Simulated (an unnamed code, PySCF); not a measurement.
Species: C5H11O (charge 0, doublet). It need not be the lowest isomer of its formula. SMILES: C[CH]C(CC)O
Coordinates optimised at B3LYP-D3(BJ)/def2-TZVP (unnamed code):
```
C
H 1 1.1022
O 1 1.4336 2 103.40
H 3 0.9650 1 107.34 2 168.96
C 1 1.4905 2 109.30 3 117.74
H 5 1.0839 1 115.59 2 -80.62
C 5 1.4860 6 119.13 1 -165.19
H 7 1.0898 5 111.31 6 -16.07
H 7 1.0946 8 107.91 5 123.63
H 7 1.1006 8 107.25 9 113.69
C 1 1.5330 2 107.42 3 -117.87
H 11 1.0933 1 108.71 2 -66.21
H 11 1.0958 12 106.48 1 116.73
C 11 1.5244 12 109.78 13 119.36
H 14 1.0896 11 110.87 12 179.59
H 14 1.0913 15 108.42 11 -122.17
H 14 1.0928 15 107.65 16 -116.39
```
Charge 0, spin multiplicity 2.


Wanted: enthalpy of formation at 298 K (from the atomisation energy, B3LYP-D3(BJ)/def2-TZVP harmonic zero-point and thermal terms from PySCF, and the atoms' enthalpies of formation in the G2/97 table; no spin-orbit terms, and no core term in the frozen-core levels), in kcal/mol. Valence correlation only, unless marked. UHF or UKS for open shells. Spin-orbit coupling is left out. No relativistic terms. The coupled-cluster limit lacks core correlation, which all-electron functionals hold. CBS marks a two-point X^-3 extrapolation of the correlation energy; Hartree-Fock from the larger set. [CCSD(T)-MP2]/basis is that difference in the basis named.

```json
[
 {"level": "r2SCAN-D4/def2-TZVPD", "program": "unnamed code + dftd4", "enthalpy of formation at 298 K (kcal/mol)": "-32.1"}
]
```

Question: What does RI-MP2/CBS(cc-pVTZ,cc-pVQZ)+[CCSD(T)-MP2]/cc-pVTZ (unnamed code) give?

Answer: -26.1 kcal/mol, so r2SCAN-D4/def2-TZVPD differs from it by -6.0 kcal/mol.
